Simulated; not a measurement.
Rock-salt HfN

The numbers are results of PBE (PAW), not measurements.

Numerical settings: plane-wave cutoff 500 eV, 14×14×1 k mesh (along the axes of the cell as run), Fermi–Dirac smearing 0.05 eV, scalar-relativistic PAW data made under PBE.

Cell: relaxed at this level.

| Property | Result |
|---|---|
| surface energy of the (100) face | 1.40 J/m² |

The slab of 12 atoms is relaxed and unreconstructed.

Spin–orbit coupling is not included.

Static lattice: no zero-point or thermal effects.

The program is a first-principles code.
